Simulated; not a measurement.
**Molecular dynamics of C$_{2}$H**

input.yaml

```yaml
crystal:
  periodic: [false, false, false]
  atoms:
    - { symbol: C, position_ang: [0.625535, 0.890368, 0.442472] }
    - { symbol: C, position_ang: [-0.024023, -0.034131, -0.016476] }
    - { symbol: H, position_ang: [-0.601512, -0.856237, -0.426006] }
magnetization:
  spin_polarized: true
  initial_magnetization: 1
basis:
  gaussian: { orbitals: def2-SVPD }
hamiltonian:
  xc: lda
md:
  timestep: 2.5
  n_steps: 120
  ensemble: nve
  temperature: 300.0
  initial_velocities: maxwell_boltzmann
  seed: 789567
```

Command:

```bash
$ dft run input.yaml --threads 1 --pin off --max-ram 2048MiB --backend cpu --events-out ev --progress --plain --runs-dir out
```

It starts from a relaxed structure.

Output, in part (one step line in 5, the closing report, with atoms numbered from 0):

```
md step     0: t =     0.00 fs  T =   300.0 K  F+E_penalty+E_count = -2063.09622636 eV  E_kin = 0.038778 eV  conserved = -2063.05744836 eV  (178 SCF iters)
md step     5: t =    12.50 fs  T =   120.2 K  F+E_penalty+E_count = -2063.07178122 eV  E_kin = 0.015534 eV  conserved = -2063.05624700 eV  (38 SCF iters)
md step    10: t =    25.00 fs  T =    63.5 K  F+E_penalty+E_count = -2063.06494407 eV  E_kin = 0.008207 eV  conserved = -2063.05673746 eV  (37 SCF iters)
md step    15: t =    37.50 fs  T =   246.0 K  F+E_penalty+E_count = -2063.08757698 eV  E_kin = 0.031800 eV  conserved = -2063.05577730 eV  (41 SCF iters)
md step    20: t =    50.00 fs  T =   232.6 K  F+E_penalty+E_count = -2063.08665745 eV  E_kin = 0.030070 eV  conserved = -2063.05658722 eV  (37 SCF iters)
md step    25: t =    62.50 fs  T =     0.8 K  F+E_penalty+E_count = -2063.05586414 eV  E_kin = 0.000101 eV  conserved = -2063.05576328 eV  (36 SCF iters)
md step    30: t =    75.00 fs  T =   234.5 K  F+E_penalty+E_count = -2063.08740573 eV  E_kin = 0.030310 eV  conserved = -2063.05709552 eV  (37 SCF iters)
md step    35: t =    87.50 fs  T =   250.2 K  F+E_penalty+E_count = -2063.08874185 eV  E_kin = 0.032346 eV  conserved = -2063.05639565 eV  (40 SCF iters)
md step    40: t =   100.00 fs  T =    64.9 K  F+E_penalty+E_count = -2063.06557636 eV  E_kin = 0.008392 eV  conserved = -2063.05718438 eV  (39 SCF iters)
md step    45: t =   112.50 fs  T =   122.0 K  F+E_penalty+E_count = -2063.07211232 eV  E_kin = 0.015767 eV  conserved = -2063.05634511 eV  (37 SCF iters)
md step    50: t =   125.00 fs  T =   295.8 K  F+E_penalty+E_count = -2063.09544219 eV  E_kin = 0.038240 eV  conserved = -2063.05720245 eV  (40 SCF iters)
md step    55: t =   137.50 fs  T =   119.4 K  F+E_penalty+E_count = -2063.07140363 eV  E_kin = 0.015439 eV  conserved = -2063.05596501 eV  (36 SCF iters)
md step    60: t =   150.00 fs  T =    64.5 K  F+E_penalty+E_count = -2063.06488794 eV  E_kin = 0.008341 eV  conserved = -2063.05654667 eV  (37 SCF iters)
md step    65: t =   162.50 fs  T =   263.6 K  F+E_penalty+E_count = -2063.09007006 eV  E_kin = 0.034074 eV  conserved = -2063.05599586 eV  (41 SCF iters)
md step    70: t =   175.00 fs  T =   220.3 K  F+E_penalty+E_count = -2063.08547989 eV  E_kin = 0.028482 eV  conserved = -2063.05699785 eV  (43 SCF iters)
md step    75: t =   187.50 fs  T =     3.6 K  F+E_penalty+E_count = -2063.05662378 eV  E_kin = 0.000460 eV  conserved = -2063.05616402 eV  (38 SCF iters)
md step    80: t =   200.00 fs  T =   239.2 K  F+E_penalty+E_count = -2063.08845603 eV  E_kin = 0.030914 eV  conserved = -2063.05754253 eV  (45 SCF iters)
md step    85: t =   212.50 fs  T =   256.6 K  F+E_penalty+E_count = -2063.08961482 eV  E_kin = 0.033172 eV  conserved = -2063.05644324 eV  (45 SCF iters)
md step    90: t =   225.00 fs  T =    51.7 K  F+E_penalty+E_count = -2063.06333818 eV  E_kin = 0.006688 eV  conserved = -2063.05665066 eV  (38 SCF iters)
md step    95: t =   237.50 fs  T =   132.5 K  F+E_penalty+E_count = -2063.07298501 eV  E_kin = 0.017125 eV  conserved = -2063.05586024 eV  (37 SCF iters)
md step   100: t =   250.00 fs  T =   294.8 K  F+E_penalty+E_count = -2063.09478219 eV  E_kin = 0.038110 eV  conserved = -2063.05667246 eV  (35 SCF iters)
md step   105: t =   262.50 fs  T =   105.8 K  F+E_penalty+E_count = -2063.06968492 eV  E_kin = 0.013681 eV  conserved = -2063.05600365 eV  (39 SCF iters)
md step   110: t =   275.00 fs  T =    74.7 K  F+E_penalty+E_count = -2063.06647288 eV  E_kin = 0.009657 eV  conserved = -2063.05681584 eV  (37 SCF iters)
md step   115: t =   287.50 fs  T =   254.0 K  F+E_penalty+E_count = -2063.08908077 eV  E_kin = 0.032828 eV  conserved = -2063.05625325 eV  (40 SCF iters)
md step   120: t =   300.00 fs  T =   218.5 K  F+E_penalty+E_count = -2063.08550305 eV  E_kin = 0.028248 eV  conserved = -2063.05725459 eV  (172 SCF iters)
Total energy: -2063.08553260 eV, -75.8169949136 hartree
Atom 0 at     0.629565     0.894212     0.429603 Å, force     0.130440     0.197052     0.186843 eV/Å
Atom 1 at    -0.033308    -0.043333     0.010286 Å, force    -0.075866    -0.132670    -0.258669 eV/Å
Atom 2 at    -0.538902    -0.792384    -0.591542 Å, force    -0.054574    -0.064382     0.071826 eV/Å
Dipole moment:    -0.098539    -0.139719    -0.065225 e Å
```

The run went to its last step. The conserved energy stayed within 0.59 meV per atom of its start (net change 0.064 meV per atom), so the integration is sound. The temperature averaged 0.58 of the 300 K drawn at the start: a run that starts near a minimum puts about half its kinetic energy into the potential. A step of 2.5 fs is long for free X–H stretches (periods near 10 fs) and can bias their spread and the temperature. A run of 0.3 ps of so small a system gives no equilibrium averages.

The same pairs are bonded in the first frame and the last. Pairs count as bonded within 1.25 times the sum of covalent radii (0.12 Å more for H–H).

Last frame:

```xyz
3
Properties=species:S:1:pos:R:3
C 0.630 0.894 0.430
C -0.033 -0.043 0.010
H -0.539 -0.792 -0.592
```

Run time: 74 s on 1 thread of Arm Neoverse N1 (shared host), peak memory 0.08 GiB.
